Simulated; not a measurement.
in.yaml

```yaml
crystal:
  periodic: [false, false, false]
  atoms:
    - {symbol: C, position_ang: [0.000000, 0.000000, 0.000000]}
    - {symbol: F, position_ang: [0.000000, 0.000000, 2.246000]}
basis:
  gaussian: {orbitals: 6-31G}
total_charge: 1
magnetization: {spin_polarized: false, initial_magnetization: 2}
correlation: {method: fic_nevpt4_sd, electrons: outside_noble_gas, active_space: {window: {electrons: 4, orbitals: 4}, states: [{multiplicity: 3, weights: [1, 1, 1]}, {multiplicity: 5, weights: [1]}], root: 1}}
```

```sh
$ dft run in.yaml --threads 1 --pin off --events-out ev --progress --plain --max-ram 2393MiB
```

The program prints:

```
329 factors; integrals over basis functions are off by at most 2.8e-8 eV
mean field evaluation 1: about -3695.6570 eV, gradient 7.2e1 eV
mean field evaluation 2: about -3695.6672 eV, gradient 7.2e1 eV
mean field evaluation 4: about -3713.7489 eV, gradient 2.0e1 eV
mean field evaluation 8: about -3718.0550 eV, gradient 6.7e-1 eV
mean field evaluation 16: about -3718.0587 eV, gradient 6.9e-7 eV
mean field evaluation 32: about -3718.4987 eV, gradient 2.3e-6 eV
mean field evaluation 64: about -3718.4987 eV, gradient 9.8e-2 eV
mean field evaluation 96: about -3718.4723 eV, gradient 7.1e-2 eV
mean field evaluation 128: about -3718.4987 eV, gradient 2.4e-2 eV
mean field evaluation 160: about -3718.0318 eV, gradient 1.8e0 eV
mean field evaluation 192: about -3717.7836 eV, gradient 6.9e0 eV
mean field evaluation 224: about -3718.4724 eV, gradient 1.2e-5 eV
mean field evaluation 256: about -3718.4724 eV, gradient 2.4e-5 eV
mean field -3718.49872570 eV, -136.6523076805 hartree, gradient 5.6e-7 eV, S^2 2.000000; 18 other end points of the search recorded, 0 dependent functions left out
reference -3718.49872570 eV, -136.6523076805 hartree; 8, 6 occupied and 10, 12 virtual orbitals, 329 factors
state -3719.07652624 eV, -136.6735414586 hartree
state -3719.05236139 eV, -136.6726534167 hartree
state -3715.12508148 eV, -136.5283285422 hartree
state -3719.07652624 eV, -136.6735414586 hartree; corrected -3722.13277050 eV, -136.7858563636 hartree
state -3719.05236139 eV, -136.6726534167 hartree; corrected -3722.10493544 eV, -136.7848334441 hartree
state -3715.12508148 eV, -136.5283285422 hartree; corrected -3717.83617806 eV, -136.6279595037 hartree
state -3715.15999634 eV, -136.5296116396 hartree
state -3715.15999634 eV, -136.5296116396 hartree; corrected -3717.88963445 eV, -136.6299239901 hartree
state -3718.38138997 eV, -136.6479956718 hartree
state -3717.67285099 eV, -136.6219573449 hartree
state -3717.56701904 eV, -136.6180680924 hartree
state -3718.38138997 eV, -136.6479956718 hartree; corrected -3722.13708584 eV, -136.7860149494 hartree
state -3717.67285099 eV, -136.6219573449 hartree; corrected -3721.63732725 eV, -136.7676491599 hartree
state -3717.56701904 eV, -136.6180680924 hartree; corrected -3721.57810369 eV, -136.7654727345 hartree
state -3711.28789800 eV, -136.3873146502 hartree
state -3711.28789800 eV, -136.3873146502 hartree; corrected -3716.84563319 eV, -136.5915576514 hartree
state -3719.07652624 eV, -136.6735414586 hartree; corrected -3722.13277050 eV, -136.7858563636 hartree
state -3719.05236139 eV, -136.6726534167 hartree; corrected -3722.10493544 eV, -136.7848334441 hartree
state -3715.12508148 eV, -136.5283285422 hartree; corrected -3717.83617806 eV, -136.6279595037 hartree
state -3715.15999634 eV, -136.5296116396 hartree; corrected -3717.88963445 eV, -136.6299239901 hartree
state -3718.19058174 eV, -136.6409835989 hartree
state -3718.16985557 eV, -136.6402219263 hartree
state -3718.13326061 eV, -136.6388770862 hartree
state -3718.19058174 eV, -136.6409835989 hartree; corrected -3722.09372219 eV, -136.7844213649 hartree
state -3718.16985557 eV, -136.6402219263 hartree; corrected -3722.13962038 eV, -136.7861080920 hartree
state -3718.13326061 eV, -136.6388770862 hartree; corrected -3722.10826291 eV, -136.7849557265 hartree
state -3710.31447363 eV, -136.3515419645 hartree
state -3710.31447363 eV, -136.3515419645 hartree; corrected -3715.22714400 eV, -136.5320792706 hartree
state -3718.19058174 eV, -136.6409835989 hartree; corrected -3722.09372219 eV, -136.7844213649 hartree
state -3718.16985557 eV, -136.6402219263 hartree; corrected -3722.13962038 eV, -136.7861080920 hartree
state -3718.13326061 eV, -136.6388770862 hartree; corrected -3722.10826291 eV, -136.7849557265 hartree
state -3710.31447363 eV, -136.3515419645 hartree; corrected -3715.22714400 eV, -136.5320792706 hartree
the orbitals are reached from a further start. From the first start the search ends at -3717.10340880 eV, -136.6010307301 hartree
WARN: the results are in doubt because another end's mean lies 0.901 eV lower, and its corrected mean 0.401 eV higher
Total energy: -3722.13962038 eV, -136.7861080920 hartree
In doubt: another end's mean lies 0.901 eV lower, and its corrected mean 0.401 eV higher
```

Natural occupations, averaged over the states: 1.4974 1.2524 0.7475 0.5026.

The correction changes the order of the states.

Ran on 1 thread of Arm Neoverse V1, shared host: 2.4 s wall, 0.14 GiB peak host memory.
